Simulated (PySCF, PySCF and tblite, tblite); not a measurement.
# C4H5N: conformers and averaged spectra

Which conformers does C4H5N (`C=CCC#N`) populate, and what do their averaged NMR parameters look like?

Computed with tblite 0.8.0 (tight binding) and PySCF 2.14.0 (DFT, with response routines of our own); each step states its level. Atoms count from 0 throughout.

### Step 1. The starting structure

10 atoms, charge 0, multiplicity 1; geometry from: MMFF94s geometry.

Bonds of the start (Å): C0–C1 1.33, C0–H5 1.10, C0–H6 1.09, C1–C2 1.51, C1–H7 1.08, C2–C3 1.46, C2–H8 1.10, C2–H9 1.10, C3–N4 1.17.

### Step 2. GFN2-xTB relaxation, conformer 1

Job settings and geometry (Å):

```
{"job": {"xc": "GFN2-xTB", "basis": "xTB", "kind": "relax"}, "charge": 0, "multiplicity": 1}
C     -1.612200    -0.427000     0.193900
C     -0.461200    -0.269400    -0.461000
C      0.652100     0.655400    -0.019100
C      1.891600    -0.071900     0.208800
N      2.885600    -0.651900     0.409200
H     -2.378300    -1.117300    -0.175600
H     -1.853600     0.130700     1.096800
H     -0.275500    -0.849900    -1.352000
H      0.804700     1.399200    -0.810900
H      0.355600     1.206700     0.887400
```

Started as:

```bash
> OMP_NUM_THREADS=1 python ens_run.py task.json out
```

The driver reads the study from task.json and runs its stages one after another.

Output:

```text
step      E/eV     max force
  0    -379.69390    3.109
  1    -379.50598    9.684
  2    -379.74786    0.821
  3    -379.75581    0.428
  4    -379.76417    0.418
  5    -379.76713    0.203
  6    -379.76835    0.090
  7    -379.76917    0.093
  8    -379.76966    0.077
  9    -379.76992    0.051
 10    -379.77013    0.041
 11    -379.77036    0.069
 12    -379.77059    0.060
 13    -379.77077    0.052
 14    -379.77092    0.043
 15    -379.77108    0.048
 16    -379.77121    0.044
 17    -379.77128    0.020
 18    -379.77128    0.020
 19    -379.77130    0.041
 20    -379.77136    0.018
 21    -379.77138    0.019
 22    -379.77141    0.020
 23    -379.77142    0.016
 24    -379.77145    0.022
 25    -379.77147    0.015
 26    -379.77149    0.013
 27    -379.77150    0.013
 28    -379.77151    0.016
 29    -379.77153    0.017
 30    -379.77155    0.011
 31    -379.77156    0.009
 32    -379.77157    0.012
 33    -379.77158    0.015
 34    -379.77159    0.013
 35    -379.77160    0.008
 36    -379.77161    0.008
 37    -379.77161    0.011
 38    -379.77162    0.016
 39    -379.77163    0.013
 40    -379.77164    0.005
 41    -379.77164    0.005
 42    -379.77164    0.006
 43    -379.77165    0.008
 44    -379.77165    0.007
 45    -379.77166    0.009
 46    -379.77167    0.011
 47    -379.77168    0.016
 48    -379.77171    0.020
 49    -379.77173    0.017
 50    -379.77175    0.010
 51    -379.77176    0.010
 52    -379.77177    0.013
 53    -379.77178    0.017
 54    -379.77180    0.016
 55    -379.77181    0.009
 56    -379.77182    0.009
 57    -379.77183    0.009
 58    -379.77183    0.010
 59    -379.77184    0.008
 60    -379.77185    0.008
 61    -379.77185    0.007
 62    -379.77186    0.009
 63    -379.77186    0.007
 64    -379.77187    0.004
 65    -379.77187    0.003
```

The energy fell by 0.078 eV, and the atoms moved 0.05 Å (root mean square).

**GFN2-xTB relaxation, conformer 2**

Job settings and geometry (Å):

```
{"job": {"xc": "GFN2-xTB", "basis": "xTB", "kind": "relax"}, "charge": 0, "multiplicity": 1}
C     -1.313500    -0.567300     0.553000
C     -0.145800    -0.830200    -0.030300
C      0.953300     0.127900    -0.422800
C      0.650800     1.553600    -0.157000
N      0.434000     2.665500     0.071900
H     -2.020300    -1.367000     0.791800
H     -1.640500     0.447100     0.799300
H      0.092200    -1.875100    -0.226400
H      1.872500    -0.155900     0.092800
H      1.126200     0.006100    -1.494800
```

Output:

```text
step      E/eV     max force
  0    -379.67205    1.758
  1    -379.68596    3.399
  2    -379.71870    0.916
  3    -379.73115    0.497
  4    -379.73696    0.295
  5    -379.74108    0.256
  6    -379.74282    0.107
  7    -379.74410    0.124
  8    -379.74541    0.131
  9    -379.74619    0.097
 10    -379.74711    0.100
 11    -379.74839    0.115
 12    -379.74992    0.159
 13    -379.75105    0.113
 14    -379.75165    0.063
 15    -379.75204    0.060
 16    -379.75245    0.061
 17    -379.75282    0.053
 18    -379.75314    0.049
 19    -379.75349    0.054
 20    -379.75396    0.082
 21    -379.75445    0.074
 22    -379.75476    0.047
 23    -379.75489    0.027
 24    -379.75489    0.027
 25    -379.75493    0.023
 26    -379.75499    0.066
 27    -379.75497    0.106
 28    -379.75501    0.010
 29    -379.75502    0.009
 30    -379.75503    0.012
 31    -379.75503    0.008
 32    -379.75503    0.003
```

Gain 0.083 eV; displacement 0.07 Å root mean square.

### Step 3. DFT optimisation, start 1: PBE0-D3(BJ)/def2-SVP

Job settings and geometry (Å):

```
{"job": {"kind": "geom", "xc": "PBE0", "basis": "def2-SVP", "d3": "d3bj", "grid": 1, "maxiter": 40}, "charge": 0, "multiplicity": 1}
C     -1.585288    -0.437198     0.197743
C     -0.460446    -0.266176    -0.468529
C      0.632066     0.672426    -0.036305
C      1.843294    -0.067535     0.225337
N      2.793770    -0.668762     0.427500
H     -2.345899    -1.118652    -0.141640
H     -1.797748     0.099280     1.108481
H     -0.260782    -0.817259    -1.377623
H      0.844470     1.398157    -0.828957
H      0.345446     1.210373     0.871464
```

Output:

```text
step      E/eV     max force
  0     -5707.16686   1.9034
  1     -5707.21718   0.1253
  2     -5707.21690   0.2320
  3     -5707.21785   0.0341
  4     -5707.21790   0.0140
```

Wall time 14 s (1 thread of Arm Neoverse V1, shared host); peak memory 0.36 GiB.

Gain 0.051 eV; displacement 0.06 Å root mean square.

### Step 4. DFT optimisation, start 2: PBE0-D3(BJ)/def2-SVP

Job settings and geometry (Å):

```
{"job": {"kind": "geom", "xc": "PBE0", "basis": "def2-SVP", "d3": "d3bj", "grid": 1, "maxiter": 40}, "charge": 0, "multiplicity": 1}
C     -1.287478    -0.535124     0.538800
C     -0.139165    -0.857591    -0.023300
C      0.936692     0.116595    -0.423417
C      0.953796     1.315402     0.376188
N      0.973432     2.268598     1.006409
H     -2.015194    -1.283646     0.800526
H     -1.547282     0.486937     0.760059
H      0.104653    -1.889978    -0.238173
H      1.917569    -0.365898    -0.339834
H      0.798423     0.405043    -1.472038
```

Output:

```text
step      E/eV     max force
  0     -5707.15972   1.8793
  1     -5707.22830   0.2056
  2     -5707.23452   0.5558
  3     -5707.24482   0.4881
  4     -5707.25163   0.1907
  5     -5707.25568   0.2001
  6     -5707.25736   0.0612
  7     -5707.25779   0.0993
  8     -5707.25791   0.0596
  9     -5707.25798   0.0142
```

Wall time 28 s (1 thread of Arm Neoverse V1, shared host); peak memory 0.37 GiB.

The energy fell by 0.098 eV, and the atoms moved 0.27 Å (root mean square).

### Step 5. Shieldings, conformer 1: PBE0/pcSseg-1

Job settings and geometry (Å):

```
{"job": {"xc": "PBE0", "basis": "pcSseg-1", "kind": "nmr", "pop": true}, "charge": 0, "multiplicity": 1}
C     -1.623753    -0.419020     0.185712
C     -0.464002    -0.290117    -0.454455
C      0.636921     0.639423    -0.021258
C      1.899497    -0.056635     0.214356
N      2.893197    -0.622105     0.390104
H     -2.397944    -1.098952    -0.177569
H     -1.844545     0.148916     1.095091
H     -0.265550    -0.878935    -1.356857
H      0.820167     1.405225    -0.795761
H      0.354894     1.176855     0.898106
```

Output:

```text
coarse grid: 8512 points
cycle   1  E = -209.7794486393  dE =  5.036e-01  |g| = 4.483e-01  |ddm| = 2.812e+00
cycle   2  E = -209.6254719976  dE =  1.540e-01  |g| = 9.558e-01  |ddm| = 1.077e+00
cycle   3  E = -209.8284548428  dE = -2.030e-01  |g| = 1.085e-01  |ddm| = 7.114e-01
cycle   4  E = -209.8312404065  dE = -2.786e-03  |g| = 3.015e-02  |ddm| = 9.739e-02
cycle   5  E = -209.8314553936  dE = -2.150e-04  |g| = 6.175e-03  |ddm| = 2.932e-02
cycle   6  E = -209.8314649283  dE = -9.535e-06  |g| = 1.057e-03  |ddm| = 6.202e-03
final grid: 82688 points
cycle   7  E = -209.8610722333  dE = -1.695e-05  |g| = 5.517e-03  |ddm| = 1.928e-02
cycle   8  E = -209.8610708070  dE =  1.426e-06  |g| = 6.055e-03  |ddm| = 9.195e-03
cycle   9  E = -209.8610800828  dE = -9.276e-06  |g| = 1.108e-03  |ddm| = 4.932e-03
cycle  10  E = -209.8610803806  dE = -2.978e-07  |g| = 2.076e-04  |ddm| = 8.633e-04
cycle  11  E = -209.8610803874  dE = -6.752e-09  |g| = 1.299e-04  |ddm| = 2.025e-04
cycle  12  E = -209.8610803906  dE = -3.279e-09  |g| = 4.130e-05  |ddm| = 9.518e-05
cycle  13  E = -209.8610803910  dE = -3.837e-10  |g| = 4.049e-06  |ddm| = 3.545e-05
converged SCF energy = -209.8610803910

GIAO shielding tensors (ppm)
atom      isotropic    diamagn.    paramagn.     s11        s22        s33       span
  0 C       55.553     254.298    -198.746    -59.899     72.377    154.180    214.078
  1 C       47.055     255.699    -208.645    -74.434     60.276    155.322    229.756
  2 C      159.950     247.242     -87.292    146.217    157.429    176.203     29.986
  3 C       63.111     260.457    -197.346    -52.659    -50.687    292.678    345.336
  4 N      -40.413     338.879    -379.292   -214.990   -203.002    296.752    511.742
  5 H       25.706      28.941      -3.235     22.934     24.862     29.321      6.387
  6 H       25.729      30.440      -4.711     22.309     25.335     29.543      7.233
  7 H       25.333      30.770      -5.436     23.347     24.635     28.019      4.672
  8 H       28.303      27.464       0.839     24.141     27.226     33.541      9.400
  9 H       28.597      29.088      -0.491     24.867     28.160     32.763      7.895
```

Wall time 11 s (1 thread of Arm Neoverse V1, shared host); peak memory 0.52 GiB.

Key values: HOMO -8.28 eV, LUMO -0.44 eV; dipole 3.98 D.

Orbitals, density, ELF and potential are computed afterwards from the orbital file.

Frontier orbitals at PBE0/pcSseg-1, with the share of their density that lies nearest to each atom:

| orbital | energy (eV) | lies on |
| --- | --- | --- |
| HOMO | -8.28 | C0, C1 about 38 % each |
| LUMO | -0.44 | C0, C1 about 29 % each; H5, H6, H7 about 8 % each |

ELF in a plane through or near 4 of the atoms.

Ten even steps from '0' (0.00) to '9' (1.00):
```
0000000000000000000000000000
0000000000000000000000000000
0000000000000000000000000000
0000000000023200000000000000
0000000000499930013200000000
0000000000699960058830000000
0000000000699970199981000000
0000011211499930399971000000
0000124556666621389851000000
0001345743964755623465300000
0002456814775767932799940000
0003667874631455767999970000
0003677777510366424899950000
0001466544200376300499700000
0000133322000265200011000000
0000011110000132100000000000
0000000000000000000000000000
0000000000000000000000000000
0000000000000000000000000000
0000000000000000000000000000
```
The map spans 10.7 Å across and 8.1 Å up, centred on the molecule. Atoms in the plane (x, y in Å): C0 (1.7, 0.0), C3 (-1.9, -0.2), H5 (2.6, -0.6), H9 (-0.6, 1.4).

On the surface of density 0.002 e/bohr³ the electrostatic potential runs from -1.81 V near N4 to 1.38 V near H9.

### Step 6. Single-point energy, conformer 1: PBE0/def2-TZVP

The job, as its differences from that of step 5:

```diff
@@ -1,2 +1,2 @@
-{"job": {"xc": "PBE0", "basis": "pcSseg-1", "kind": "nmr", "pop": true}, "charge": 0, "multiplicity": 1}
+{"job": {"xc": "PBE0", "basis": "def2-TZVP", "kind": "sp"}, "charge": 0, "multiplicity": 1}
 C     -1.623753    -0.419020     0.185712
```

Output:

```text
coarse grid: 8512 points
cycle   1  E = -209.9178415208  dE =  4.969e-01  |g| = 4.659e-01  |ddm| = 2.407e+00
cycle   2  E = -209.7619786188  dE =  1.559e-01  |g| = 9.689e-01  |ddm| = 1.374e+00
cycle   3  E = -209.9685569541  dE = -2.066e-01  |g| = 1.267e-01  |ddm| = 9.612e-01
cycle   4  E = -209.9722105237  dE = -3.654e-03  |g| = 3.593e-02  |ddm| = 1.027e-01
cycle   5  E = -209.9725155028  dE = -3.050e-04  |g| = 7.408e-03  |ddm| = 3.367e-02
cycle   6  E = -209.9725289383  dE = -1.344e-05  |g| = 1.295e-03  |ddm| = 7.895e-03
cycle   7  E = -209.9725291618  dE = -2.235e-07  |g| = 8.435e-04  |ddm| = 1.495e-03
final grid: 82688 points
cycle   8  E = -209.9613554113  dE = -3.635e-05  |g| = 5.655e-03  |ddm| = 6.466e-02
cycle   9  E = -209.9613554821  dE = -7.082e-08  |g| = 5.536e-03  |ddm| = 9.388e-03
cycle  10  E = -209.9613631306  dE = -7.648e-06  |g| = 6.881e-04  |ddm| = 4.037e-03
cycle  11  E = -209.9613632279  dE = -9.737e-08  |g| = 3.070e-04  |ddm| = 7.971e-04
cycle  12  E = -209.9613632495  dE = -2.157e-08  |g| = 8.311e-05  |ddm| = 2.426e-04
cycle  13  E = -209.9613632508  dE = -1.335e-09  |g| = 3.600e-05  |ddm| = 6.529e-05
cycle  14  E = -209.9613632511  dE = -2.530e-10  |g| = 1.166e-05  |ddm| = 2.960e-05
converged SCF energy = -209.9613632511
```

It took 7.8 s on 1 thread of Arm Neoverse V1, shared host; peak memory 0.75 GiB.

Key values: HOMO -8.26 eV, LUMO -0.50 eV; dipole 4.02 D.

### Step 7. Shieldings, conformer 2: PBE0/pcSseg-1

Job settings and geometry (Å):

```
{"job": {"xc": "PBE0", "basis": "pcSseg-1", "kind": "nmr", "pop": false}, "charge": 0, "multiplicity": 1}
C     -1.243990    -0.554540     0.639648
C     -0.187295    -0.834421    -0.119782
C      0.973814     0.085350    -0.385863
C      0.876403     1.380310     0.275296
N      0.781897     2.402749     0.808283
H     -2.043628    -1.285816     0.777578
H     -1.347067     0.409473     1.146974
H     -0.111077    -1.808256    -0.615751
H      1.917101    -0.393379    -0.069875
H      1.079288     0.258868    -1.471288
```

Output:

```text
coarse grid: 8512 points
cycle   1  E = -209.7809656400  dE =  5.093e-01  |g| = 4.441e-01  |ddm| = 2.857e+00
cycle   2  E = -209.6334213625  dE =  1.475e-01  |g| = 9.342e-01  |ddm| = 1.099e+00
cycle   3  E = -209.8294640621  dE = -1.960e-01  |g| = 1.156e-01  |ddm| = 7.261e-01
cycle   4  E = -209.8325880881  dE = -3.124e-03  |g| = 3.150e-02  |ddm| = 1.062e-01
cycle   5  E = -209.8328031442  dE = -2.151e-04  |g| = 9.533e-03  |ddm| = 3.009e-02
cycle   6  E = -209.8328242802  dE = -2.114e-05  |g| = 3.132e-03  |ddm| = 9.177e-03
cycle   7  E = -209.8328266229  dE = -2.343e-06  |g| = 7.062e-04  |ddm| = 2.613e-03
final grid: 82688 points
cycle   8  E = -209.8620134982  dE = -1.722e-05  |g| = 5.474e-03  |ddm| = 1.980e-02
cycle   9  E = -209.8620129726  dE =  5.256e-07  |g| = 5.755e-03  |ddm| = 9.233e-03
cycle  10  E = -209.8620212764  dE = -8.304e-06  |g| = 8.667e-04  |ddm| = 4.621e-03
cycle  11  E = -209.8620214460  dE = -1.695e-07  |g| = 2.217e-04  |ddm| = 6.823e-04
cycle  12  E = -209.8620214546  dE = -8.605e-09  |g| = 1.095e-04  |ddm| = 2.036e-04
cycle  13  E = -209.8620214569  dE = -2.284e-09  |g| = 3.878e-05  |ddm| = 9.472e-05
cycle  14  E = -209.8620214572  dE = -3.640e-10  |g| = 5.455e-06  |ddm| = 3.119e-05
converged SCF energy = -209.8620214572

GIAO shielding tensors (ppm)
atom      isotropic    diamagn.    paramagn.     s11        s22        s33       span
  0 C       56.966     255.151    -198.185    -61.648     66.982    165.564    227.211
  1 C       50.207     256.021    -205.814    -71.343     62.845    159.121    230.464
  2 C      161.411     248.955     -87.543    147.522    157.405    179.307     31.784
  3 C       63.757     260.987    -197.230    -50.253    -50.176    291.701    341.954
  4 N      -47.617     339.463    -387.080   -228.601   -208.179    293.928    522.529
  5 H       25.512      29.118      -3.605     22.882     24.826     28.829      5.947
  6 H       25.114      31.625      -6.511     22.338     24.163     28.841      6.503
  7 H       25.555      30.401      -4.846     23.551     25.597     27.517      3.966
  8 H       28.393      27.508       0.885     23.799     27.338     34.042     10.243
  9 H       28.387      27.921       0.466     23.798     27.326     34.037     10.240
```

Wall time 8.6 s (1 thread of Arm Neoverse V1, shared host); peak memory 0.53 GiB.

In short: HOMO -8.10 eV, LUMO -0.17 eV; dipole 3.83 D.

### Step 8. Single-point energy, conformer 2: PBE0/def2-TZVP

The job, as its differences from that of step 7:

```diff
@@ -1,2 +1,2 @@
-{"job": {"xc": "PBE0", "basis": "pcSseg-1", "kind": "nmr", "pop": false}, "charge": 0, "multiplicity": 1}
+{"job": {"xc": "PBE0", "basis": "def2-TZVP", "kind": "sp"}, "charge": 0, "multiplicity": 1}
 C     -1.243990    -0.554540     0.639648
```

Output:

```text
coarse grid: 8512 points
cycle   1  E = -209.9192663563  dE =  5.025e-01  |g| = 4.620e-01  |ddm| = 2.419e+00
cycle   2  E = -209.7703658706  dE =  1.489e-01  |g| = 9.461e-01  |ddm| = 1.459e+00
cycle   3  E = -209.9693914789  dE = -1.990e-01  |g| = 1.338e-01  |ddm| = 1.034e+00
cycle   4  E = -209.9734190842  dE = -4.028e-03  |g| = 3.813e-02  |ddm| = 1.074e-01
cycle   5  E = -209.9737449287  dE = -3.258e-04  |g| = 1.000e-02  |ddm| = 3.533e-02
cycle   6  E = -209.9737674965  dE = -2.257e-05  |g| = 3.459e-03  |ddm| = 9.399e-03
cycle   7  E = -209.9737703029  dE = -2.806e-06  |g| = 8.962e-04  |ddm| = 2.454e-03
final grid: 82688 points
cycle   8  E = -209.9623675829  dE = -3.721e-05  |g| = 5.776e-03  |ddm| = 6.694e-02
cycle   9  E = -209.9623663137  dE =  1.269e-06  |g| = 6.130e-03  |ddm| = 1.036e-02
cycle  10  E = -209.9623754928  dE = -9.179e-06  |g| = 1.056e-03  |ddm| = 4.913e-03
cycle  11  E = -209.9623757288  dE = -2.359e-07  |g| = 3.495e-04  |ddm| = 7.591e-04
cycle  12  E = -209.9623757527  dE = -2.391e-08  |g| = 1.501e-04  |ddm| = 3.236e-04
cycle  13  E = -209.9623757568  dE = -4.152e-09  |g| = 5.397e-05  |ddm| = 1.477e-04
cycle  14  E = -209.9623757575  dE = -6.893e-10  |g| = 7.663e-06  |ddm| = 3.693e-05
converged SCF energy = -209.9623757575
```

It took 8.9 s on 1 thread of Arm Neoverse V1, shared host; peak memory 0.76 GiB.

Key values: HOMO -8.09 eV, LUMO -0.25 eV; dipole 3.91 D.

(Continued in part 2 of 4.)
